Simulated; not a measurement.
System: BCl2, charge 0, doublet. BCl2 (SMILES Cl[B]Cl, doublet).
B3LYP-D3(BJ)/def2-TZVP minimum from the program:
```
B
Cl 1 1.7273
Cl 1 1.7273 2 125.68
```
Charge 0, spin multiplicity 2.

Atomisation energy term by term, kcal/mol (programs: the program). Open shells are spin-unrestricted; no spin-orbit coupling. Cores are frozen in correlated methods. Rows without X2C or -DK are non-relativistic. CBS(X,Y): correlation extrapolated as X^-3, Hartree-Fock from the larger set (Q,5: extrapolated as (X+1)exp(-9√X)). A bracket is a step between two methods taken in the basis named. 'core' is core correlation in cc-pwCVTZ (1s frozen past Ne), 'X2C' scalar relativity in cc-pVTZ-DK, both at CCSD(T). For partners of very few electrons the exact lower level stands in for a higher one.

```tsv
term	basis	kcal/mol
Hartree-Fock	CBS(cc-pV(Q+d)Z,cc-pV(5+d)Z)	156.48
CCSD correlation	CBS(cc-pV(Q+d)Z,cc-pV(5+d)Z)	40.35
(T)	CBS(cc-pV(Q+d)Z,cc-pV(5+d)Z)	6.74
CCSDT(Q) - CCSD(T)	cc-pV(T+d)Z	0.18
core correlation	cc-pwCVTZ	1.30
scalar relativity	X2C, cc-pVTZ-DK	-0.44
minus zero-point energy	B3LYP-D3(BJ)/def2-TZVP, harmonic	-2.78
sum: D0		201.8
```

The step beyond CCSD(T) by other levels: CCSDT(Q) in cc-pV(D+d)Z 0.40 kcal/mol.
